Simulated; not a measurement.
We consider rock-salt SrSe, described by BLYP (PAW).

Run with plane-wave cutoff 520 eV, 10×10×10 k mesh, Fermi–Dirac smearing 0.01 eV, scalar-relativistic PAW data made under PBE.

Pressure at four volumes; x = ln(V/32.648 Å³). One pressure is withheld.

```tsv
V (Å³/atom)	x	P (GPa)
30.689	-0.0619	?
31.342	-0.0408	1.665
32.648	0.0000	-0.017
34.607	0.0583	-1.958
```

Problem. Pass a parabola P(x) through the three rows shown, estimate the bulk modulus and its pressure derivative near zero pressure, and predict the withheld pressure.

Solution. Slopes between the rows: (-0.017 − (1.665))/(0.0000 − (-0.0408)) = -41.23 and (-1.958 − (-0.017))/(0.0583 − (0.0000)) = -33.29 GPa. Their difference over the span 0.0991 is c = 7.94/0.0991 = 80.1 GPa, so P(x) = 1.665 + (-41.23)(x − (-0.0408)) + 80.1 (x − (-0.0408))(x − (0.0000)). At the middle row B = −dP/dx = −[-41.23 + 80.1 × 0.0408] = 38.0 GPa, and B′ = dB/dP = 2c/B = 4.2. At x = -0.0619 the parabola gives 2.640 GPa; the run gives 2.650 GPa. The Birch–Murnaghan fit to the energies at all volumes has B0 = 37.8 GPa and B′ = 4.3.
